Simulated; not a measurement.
Born–Oppenheimer molecular dynamics of BH6P (8 atoms, charge 0, multiplicity 1). It starts at the highest image of a converged band. Of that band: Neighbouring images differ by up to 1.5 eV, so the band resolves the path poorly. A vibrational analysis at the climbing image gives one clearly imaginary mode, 1377i cm⁻¹: a first-order saddle point.

Theory: RHF/6-31G*.

```yaml
ensemble: NVE (velocity Verlet)
time_step: 0.5 fs
steps_asked: 200
starting_velocities_drawn_for: 300 K
seed: 7672
```

Frames 1 fs apart, positions in Å, forces in eV/Å.

Velocities at 30 fs (Å/ps):

```
B -4.60 32.63 -12.38
H 5.01 11.34 -9.33
H 13.20 40.85 -7.17
H -6.88 28.53 10.35
P 0.84 -12.45 2.82
H 12.41 -17.61 -4.63
H -22.84 -45.43 8.67
H 22.61 14.97 48.13
```

```xyz
8
Properties=species:S:1:pos:R:3:forces:R:3 time_fs=30 energy_less_start_eV=-1.210 T=1860
B -0.079 0.250 0.057 0.27 2.35 0.63
H 0.239 1.132 0.879 -0.25 -1.11 -0.54
H 0.711 0.114 -0.832 -0.45 -0.44 0.10
H -1.209 -0.127 0.128 0.31 -0.19 -0.39
P -0.070 -2.553 0.851 1.34 -0.32 1.00
H 0.294 -2.307 -0.482 0.01 0.22 0.23
H 1.181 -3.184 1.177 -0.79 0.03 -0.23
H 0.401 -1.339 1.501 -0.43 -0.54 -0.82
8
Properties=species:S:1:pos:R:3:forces:R:3 time_fs=31 energy_less_start_eV=-1.189 T=1834
B -0.083 0.283 0.044 0.31 2.01 0.52
H 0.243 1.138 0.867 -0.20 -0.82 -0.34
H 0.722 0.152 -0.839 -0.61 -0.46 0.13
H -1.214 -0.100 0.136 0.41 -0.18 -0.47
P -0.069 -2.565 0.854 1.35 0.32 1.14
H 0.306 -2.324 -0.485 0.00 0.25 0.43
H 1.155 -3.229 1.185 -0.64 0.05 -0.19
H 0.422 -1.328 1.544 -0.61 -1.17 -1.21
8
Properties=species:S:1:pos:R:3:forces:R:3 time_fs=32 energy_less_start_eV=-1.179 T=1822
B -0.087 0.319 0.033 0.25 1.50 0.29
H 0.245 1.137 0.853 -0.09 -0.37 0.02
H 0.727 0.187 -0.844 -0.69 -0.47 0.09
H -1.216 -0.074 0.140 0.44 -0.17 -0.54
P -0.068 -2.577 0.857 1.15 0.75 1.16
H 0.319 -2.338 -0.484 0.00 0.27 0.54
H 1.122 -3.274 1.191 -0.39 0.00 -0.13
H 0.436 -1.327 1.577 -0.68 -1.52 -1.42
8
Properties=species:S:1:pos:R:3:forces:R:3 time_fs=33 energy_less_start_eV=-1.197 T=1845
B -0.091 0.355 0.021 0.13 0.88 -0.03
H 0.246 1.132 0.838 0.09 0.17 0.48
H 0.725 0.217 -0.849 -0.68 -0.45 -0.01
H -1.213 -0.050 0.139 0.39 -0.16 -0.58
P -0.066 -2.590 0.861 0.79 1.01 1.10
H 0.331 -2.349 -0.478 0.02 0.28 0.56
H 1.086 -3.319 1.195 -0.08 -0.09 -0.04
H 0.444 -1.341 1.595 -0.67 -1.64 -1.49
8
Properties=species:S:1:pos:R:3:forces:R:3 time_fs=34 energy_less_start_eV=-1.251 T=1914
B -0.095 0.393 0.010 -0.01 0.29 -0.32
H 0.248 1.129 0.828 0.27 0.67 0.93
H 0.717 0.242 -0.854 -0.59 -0.41 -0.16
H -1.207 -0.027 0.132 0.27 -0.15 -0.58
P -0.064 -2.601 0.865 0.35 1.07 0.98
H 0.344 -2.358 -0.467 0.06 0.28 0.49
H 1.049 -3.365 1.200 0.22 -0.21 0.05
H 0.446 -1.371 1.600 -0.57 -1.55 -1.40
8
Properties=species:S:1:pos:R:3:forces:R:3 time_fs=35 energy_less_start_eV=-1.341 T=2030
B -0.099 0.431 -0.002 -0.07 -0.09 -0.39
H 0.253 1.131 0.827 0.38 0.93 1.17
H 0.703 0.264 -0.860 -0.44 -0.34 -0.33
H -1.198 -0.005 0.120 0.09 -0.14 -0.55
P -0.062 -2.613 0.869 -0.12 0.85 0.79
H 0.357 -2.365 -0.451 0.11 0.28 0.34
H 1.014 -3.412 1.204 0.43 -0.29 0.12
H 0.442 -1.415 1.591 -0.38 -1.21 -1.14
8
Properties=species:S:1:pos:R:3:forces:R:3 time_fs=36 energy_less_start_eV=-1.446 T=2164
B -0.103 0.469 -0.014 0.00 -0.18 -0.15
H 0.261 1.143 0.836 0.33 0.88 1.03
H 0.686 0.282 -0.869 -0.25 -0.25 -0.48
H -1.188 0.015 0.102 -0.11 -0.12 -0.49
P -0.060 -2.624 0.874 -0.59 0.22 0.47
H 0.372 -2.368 -0.432 0.18 0.26 0.13
H 0.983 -3.463 1.210 0.49 -0.27 0.15
H 0.435 -1.470 1.571 -0.05 -0.54 -0.65
8
Properties=species:S:1:pos:R:3:forces:R:3 time_fs=37 energy_less_start_eV=-1.502 T=2235
B -0.107 0.506 -0.026 0.19 -0.08 0.34
H 0.272 1.163 0.856 0.15 0.58 0.55
H 0.665 0.298 -0.883 -0.09 -0.14 -0.57
H -1.179 0.034 0.080 -0.28 -0.08 -0.41
P -0.058 -2.635 0.878 -1.07 -0.87 -0.03
H 0.388 -2.369 -0.412 0.23 0.23 -0.08
H 0.957 -3.515 1.217 0.41 -0.14 0.13
H 0.428 -1.531 1.546 0.45 0.49 0.08
8
Properties=species:S:1:pos:R:3:forces:R:3 time_fs=38 energy_less_start_eV=-1.463 T=2186
B -0.111 0.544 -0.038 0.43 0.05 0.86
H 0.285 1.188 0.880 -0.09 0.21 -0.07
H 0.644 0.313 -0.903 0.03 0.00 -0.56
H -1.173 0.052 0.053 -0.38 0.00 -0.31
P -0.056 -2.647 0.883 -1.53 -2.19 -0.67
H 0.406 -2.368 -0.393 0.27 0.16 -0.25
H 0.934 -3.570 1.226 0.23 0.09 0.06
H 0.424 -1.586 1.521 1.04 1.68 0.94
8
Properties=species:S:1:pos:R:3:forces:R:3 time_fs=39 energy_less_start_eV=-1.381 T=2083
B -0.114 0.581 -0.049 0.62 0.05 1.20
H 0.296 1.216 0.904 -0.31 -0.10 -0.64
H 0.623 0.328 -0.927 0.07 0.16 -0.43
H -1.171 0.070 0.024 -0.39 0.12 -0.19
P -0.055 -2.659 0.887 -1.79 -3.14 -1.15
H 0.427 -2.365 -0.375 0.27 0.07 -0.34
H 0.914 -3.623 1.235 0.04 0.36 -0.02
H 0.431 -1.626 1.505 1.49 2.48 1.57
8
Properties=species:S:1:pos:R:3:forces:R:3 time_fs=40 energy_less_start_eV=-1.363 T=2060
B -0.117 0.619 -0.059 0.71 -0.11 1.28
H 0.305 1.243 0.922 -0.47 -0.30 -1.05
H 0.603 0.344 -0.956 0.06 0.34 -0.22
H -1.172 0.090 -0.007 -0.31 0.27 -0.07
P -0.054 -2.672 0.892 -1.61 -3.09 -1.16
H 0.450 -2.362 -0.361 0.23 -0.05 -0.32
H 0.894 -3.673 1.244 -0.11 0.60 -0.09
H 0.452 -1.643 1.504 1.49 2.34 1.63
8
Properties=species:S:1:pos:R:3:forces:R:3 time_fs=41 energy_less_start_eV=-1.420 T=2131
B -0.119 0.656 -0.068 0.68 -0.40 1.11
H 0.310 1.266 0.930 -0.53 -0.36 -1.25
H 0.583 0.364 -0.987 0.03 0.51 0.04
H -1.176 0.112 -0.038 -0.18 0.43 0.05
P -0.054 -2.686 0.895 -1.00 -2.07 -0.74
H 0.476 -2.359 -0.350 0.16 -0.18 -0.20
H 0.873 -3.717 1.252 -0.18 0.77 -0.15
H 0.486 -1.637 1.518 1.02 1.31 1.14
```

Of the whole run (100 fs, mean temperature of the second half 2187 K): The conserved energy stayed within 0.25 meV per atom of its start (net change 0.11 meV per atom), so the integration is sound. The kinetic energy rose, since the run started high on the potential surface and went downhill. It ends in pieces (BH3 + H3P), so much of that is their flight and rotation, not heat. A run of 0.1 ps of so small a system gives no equilibrium averages. The orbitals stay closed-shell, which can raise the energy where a bond breaks towards radicals; this wasn't checked here.

Time of the run: 86 s on 1 thread of Arm Neoverse V1, with other jobs on the host, peak memory 0.078 GiB.
